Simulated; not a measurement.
Molecular dynamics of CH5B

input.yaml

```yaml
crystal:
  periodic: [false, false, false]
  atoms:
    - { symbol: B, position_ang: [7.2e-05, -0.015092, 0.024039] }
    - { symbol: C, position_ang: [-0.010322, -0.067008, 1.571387] }
    - { symbol: H, position_ang: [-0.956702, -0.374657, 2.019811] }
    - { symbol: H, position_ang: [0.820574, -0.610976, 2.024155] }
    - { symbol: H, position_ang: [0.129156, 0.989724, 1.862994] }
    - { symbol: H, position_ang: [1.027109, -0.098548, -0.588379] }
    - { symbol: H, position_ang: [-1.009886, 0.176556, -0.592506] }
basis:
  gaussian: { orbitals: def2-TZVP }
hamiltonian:
  xc: pbe0
md:
  timestep: 0.5
  n_steps: 100
  ensemble: nvt_nose_hoover
  temperature: 3000.0
  initial_velocities: maxwell_boltzmann
  seed: 90754
  nose_hoover: { tau: 20.0, chain_length: 1 }
```

Run as:

```bash
$ dft run input.yaml --threads 2 --pin off --max-ram 3072MiB --backend cpu --events-out ev --progress --plain --runs-dir out
```

It starts from a relaxed structure.

Output, in part (one step line in 2, the closing report, with atoms numbered from 0):

```
md step     0: t =     0.00 fs  T =  3000.0 K  F+E_penalty+E_count = -1792.32393064 eV  E_kin = 1.938900 eV  conserved = -1790.38503065 eV  (23 SCF iters)
md step     2: t =     1.00 fs  T =  2606.9 K  F+E_penalty+E_count = -1792.06761889 eV  E_kin = 1.684824 eV  conserved = -1790.38290529 eV  (28 SCF iters)
md step     4: t =     2.00 fs  T =  1729.3 K  F+E_penalty+E_count = -1791.49040645 eV  E_kin = 1.117662 eV  conserved = -1790.37390486 eV  (28 SCF iters)
md step     6: t =     3.00 fs  T =  1153.8 K  F+E_penalty+E_count = -1791.11213237 eV  E_kin = 0.745694 eV  conserved = -1790.37009921 eV  (28 SCF iters)
md step     8: t =     4.00 fs  T =  1204.6 K  F+E_penalty+E_count = -1791.14675393 eV  E_kin = 0.778543 eV  conserved = -1790.37622143 eV  (28 SCF iters)
md step    10: t =     5.00 fs  T =  1401.0 K  F+E_penalty+E_count = -1791.26972666 eV  E_kin = 0.905446 eV  conserved = -1790.37978889 eV  (28 SCF iters)
md step    12: t =     6.00 fs  T =  1349.9 K  F+E_penalty+E_count = -1791.22568747 eV  E_kin = 0.872414 eV  conserved = -1790.37915232 eV  (29 SCF iters)
md step    14: t =     7.00 fs  T =  1045.1 K  F+E_penalty+E_count = -1791.01494027 eV  E_kin = 0.675454 eV  conserved = -1790.37648230 eV  (28 SCF iters)
md step    16: t =     8.00 fs  T =   739.3 K  F+E_penalty+E_count = -1790.80282890 eV  E_kin = 0.477832 eV  conserved = -1790.37191620 eV  (25 SCF iters)
md step    18: t =     9.00 fs  T =   824.7 K  F+E_penalty+E_count = -1790.84714646 eV  E_kin = 0.532988 eV  conserved = -1790.37138937 eV  (28 SCF iters)
md step    20: t =    10.00 fs  T =  1357.1 K  F+E_penalty+E_count = -1791.17827950 eV  E_kin = 0.877074 eV  conserved = -1790.37573622 eV  (27 SCF iters)
md step    22: t =    11.00 fs  T =  1988.6 K  F+E_penalty+E_count = -1791.55852020 eV  E_kin = 1.285221 eV  conserved = -1790.37776269 eV  (28 SCF iters)
md step    24: t =    12.00 fs  T =  2478.4 K  F+E_penalty+E_count = -1791.83327673 eV  E_kin = 1.601762 eV  conserved = -1790.37847240 eV  (28 SCF iters)
md step    26: t =    13.00 fs  T =  2702.7 K  F+E_penalty+E_count = -1791.92944154 eV  E_kin = 1.746755 eV  conserved = -1790.38058382 eV  (28 SCF iters)
md step    28: t =    14.00 fs  T =  2477.8 K  F+E_penalty+E_count = -1791.73247209 eV  E_kin = 1.601386 eV  conserved = -1790.38108593 eV  (29 SCF iters)
md step    30: t =    15.00 fs  T =  1821.3 K  F+E_penalty+E_count = -1791.25733300 eV  E_kin = 1.177103 eV  conserved = -1790.37450421 eV  (29 SCF iters)
md step    32: t =    16.00 fs  T =  1320.4 K  F+E_penalty+E_count = -1790.89401224 eV  E_kin = 0.853372 eV  conserved = -1790.36822248 eV  (29 SCF iters)
md step    34: t =    17.00 fs  T =  1467.9 K  F+E_penalty+E_count = -1790.96397268 eV  E_kin = 0.948716 eV  conserved = -1790.37473548 eV  (44 SCF iters)
md step    36: t =    18.00 fs  T =  1790.8 K  F+E_penalty+E_count = -1791.13677182 eV  E_kin = 1.157368 eV  conserved = -1790.38013879 eV  (28 SCF iters)
md step    38: t =    19.00 fs  T =  1778.0 K  F+E_penalty+E_count = -1791.07676671 eV  E_kin = 1.149093 eV  conserved = -1790.37614184 eV  (29 SCF iters)
md step    40: t =    20.00 fs  T =  1614.7 K  F+E_penalty+E_count = -1790.92138207 eV  E_kin = 1.043608 eV  conserved = -1790.37328079 eV  (28 SCF iters)
md step    42: t =    21.00 fs  T =  1504.6 K  F+E_penalty+E_count = -1790.80545700 eV  E_kin = 0.972429 eV  conserved = -1790.37409250 eV  (27 SCF iters)
md step    44: t =    22.00 fs  T =  1422.4 K  F+E_penalty+E_count = -1790.70447797 eV  E_kin = 0.919305 eV  conserved = -1790.37124860 eV  (28 SCF iters)
md step    46: t =    23.00 fs  T =  1566.2 K  F+E_penalty+E_count = -1790.74772175 eV  E_kin = 1.012220 eV  conserved = -1790.36946676 eV  (28 SCF iters)
md step    48: t =    24.00 fs  T =  2073.3 K  F+E_penalty+E_count = -1791.01720331 eV  E_kin = 1.339973 eV  conserved = -1790.37254755 eV  (28 SCF iters)
md step    50: t =    25.00 fs  T =  2722.8 K  F+E_penalty+E_count = -1791.35534314 eV  E_kin = 1.759750 eV  conserved = -1790.37492950 eV  (29 SCF iters)
md step    52: t =    26.00 fs  T =  3268.1 K  F+E_penalty+E_count = -1791.60289238 eV  E_kin = 2.112197 eV  conserved = -1790.37628629 eV  (28 SCF iters)
md step    54: t =    27.00 fs  T =  3512.2 K  F+E_penalty+E_count = -1791.64367309 eV  E_kin = 2.269918 eV  conserved = -1790.37920833 eV  (28 SCF iters)
md step    56: t =    28.00 fs  T =  3181.0 K  F+E_penalty+E_count = -1791.31244864 eV  E_kin = 2.055899 eV  conserved = -1790.37927691 eV  (28 SCF iters)
md step    58: t =    29.00 fs  T =  2367.3 K  F+E_penalty+E_count = -1790.67858490 eV  E_kin = 1.529997 eV  conserved = -1790.36716164 eV  (28 SCF iters)
md step    60: t =    30.00 fs  T =  2104.9 K  F+E_penalty+E_count = -1790.42653551 eV  E_kin = 1.360408 eV  conserved = -1790.36056543 eV  (29 SCF iters)
md step    62: t =    31.00 fs  T =  2918.0 K  F+E_penalty+E_count = -1790.87830123 eV  E_kin = 1.885920 eV  conserved = -1790.37547042 eV  (28 SCF iters)
md step    64: t =    32.00 fs  T =  3649.6 K  F+E_penalty+E_count = -1791.23895839 eV  E_kin = 2.358762 eV  conserved = -1790.38324809 eV  (28 SCF iters)
md step    66: t =    33.00 fs  T =  3406.2 K  F+E_penalty+E_count = -1790.94710022 eV  E_kin = 2.201453 eV  conserved = -1790.37586752 eV  (25 SCF iters)
md step    68: t =    34.00 fs  T =  2618.6 K  F+E_penalty+E_count = -1790.31999088 eV  E_kin = 1.692413 eV  conserved = -1790.36346757 eV  (28 SCF iters)
md step    70: t =    35.00 fs  T =  2286.6 K  F+E_penalty+E_count = -1790.01828635 eV  E_kin = 1.477824 eV  conserved = -1790.36136455 eV  (28 SCF iters)
md step    72: t =    36.00 fs  T =  2651.6 K  F+E_penalty+E_count = -1790.17355589 eV  E_kin = 1.713734 eV  conserved = -1790.36884945 eV  (28 SCF iters)
md step    74: t =    37.00 fs  T =  3140.1 K  F+E_penalty+E_count = -1790.38473585 eV  E_kin = 2.029443 eV  conserved = -1790.37015764 eV  (28 SCF iters)
md step    76: t =    38.00 fs  T =  3489.7 K  F+E_penalty+E_count = -1790.48774773 eV  E_kin = 2.255406 eV  conserved = -1790.36784559 eV  (29 SCF iters)
md step    78: t =    39.00 fs  T =  3781.7 K  F+E_penalty+E_count = -1790.54561985 eV  E_kin = 2.444082 eV  conserved = -1790.36723584 eV  (29 SCF iters)
md step    80: t =    40.00 fs  T =  4032.6 K  F+E_penalty+E_count = -1790.57142034 eV  E_kin = 2.606244 eV  conserved = -1790.36761087 eV  (29 SCF iters)
md step    82: t =    41.00 fs  T =  4179.5 K  F+E_penalty+E_count = -1790.52836720 eV  E_kin = 2.701205 eV  conserved = -1790.36893952 eV  (28 SCF iters)
md step    84: t =    42.00 fs  T =  4074.1 K  F+E_penalty+E_count = -1790.32763547 eV  E_kin = 2.633118 eV  conserved = -1790.37170356 eV  (26 SCF iters)
md step    86: t =    43.00 fs  T =  3621.9 K  F+E_penalty+E_count = -1789.90569777 eV  E_kin = 2.340849 eV  conserved = -1790.36365781 eV  (28 SCF iters)
md step    88: t =    44.00 fs  T =  3498.4 K  F+E_penalty+E_count = -1789.71505152 eV  E_kin = 2.261044 eV  conserved = -1790.36097902 eV  (28 SCF iters)
md step    90: t =    45.00 fs  T =  3824.7 K  F+E_penalty+E_count = -1789.83077219 eV  E_kin = 2.471931 eV  conserved = -1790.37665847 eV  (28 SCF iters)
md step    92: t =    46.00 fs  T =  3552.2 K  F+E_penalty+E_count = -1789.53379299 eV  E_kin = 2.295808 eV  conserved = -1790.36551832 eV  (28 SCF iters)
md step    94: t =    47.00 fs  T =  3261.7 K  F+E_penalty+E_count = -1789.23938543 eV  E_kin = 2.108010 eV  conserved = -1790.35585604 eV  (30 SCF iters)
md step    96: t =    48.00 fs  T =  3563.6 K  F+E_penalty+E_count = -1789.34851699 eV  E_kin = 2.303134 eV  conserved = -1790.36644933 eV  (30 SCF iters)
md step    98: t =    49.00 fs  T =  3658.7 K  F+E_penalty+E_count = -1789.30778742 eV  E_kin = 2.364637 eV  conserved = -1790.36572669 eV  (27 SCF iters)
md step   100: t =    50.00 fs  T =  3349.6 K  F+E_penalty+E_count = -1789.00652881 eV  E_kin = 2.164836 eV  conserved = -1790.35996447 eV  (44 SCF iters)
Total energy: -1789.00655731 eV, -65.7447783489 hartree
Atom 0 at     0.004506     0.037032    -0.057100 Å, force     0.173965    -1.643746     0.656529 eV/Å
Atom 1 at     0.020719    -0.095507     1.715040 Å, force    -0.797795     1.441550    -5.401516 eV/Å
Atom 2 at    -0.879248     0.666597     1.429373 Å, force     1.290596    -1.412680     1.790221 eV/Å
Atom 3 at    -0.351988    -1.217647     1.811048 Å, force     1.441738     2.747201     0.802124 eV/Å
Atom 4 at     0.986190     0.546493     2.007440 Å, force    -2.420882    -1.982010     0.135724 eV/Å
Atom 5 at    -0.072026     1.283896    -0.675751 Å, force     0.293781    -2.826655     1.093097 eV/Å
Atom 6 at    -0.090108    -1.416653    -0.687609 Å, force     0.018597     3.676339     0.923822 eV/Å
Dipole moment:     0.024142     0.094864     0.080572 e Å
```

All steps were run. The conserved energy stayed within 4.2 meV per atom of its start (net change 3.6 meV per atom), so the integration is sound. The mean temperature of the second half is 10 % above the set value. A run of 0.05 ps of so small a system gives no equilibrium averages. The orbitals stay closed-shell, which can raise the energy where a bond breaks towards radicals; this wasn't checked here.

Parted: B1–H7 1.20 → 1.59 Å. It ends as CH4B + H. Pairs count as bonded within 1.25 times the sum of covalent radii (0.12 Å more for H–H).

Last frame:

```xyz
7
Properties=species:S:1:pos:R:3
B 0.004 0.037 -0.057
C 0.021 -0.096 1.715
H -0.879 0.667 1.429
H -0.352 -1.218 1.811
H 0.986 0.546 2.007
H -0.072 1.284 -0.676
H -0.090 -1.417 -0.688
```

Time of the run: 78 s on 2 threads of Arm Neoverse V1, with other jobs on the host, peak memory 0.12 GiB.
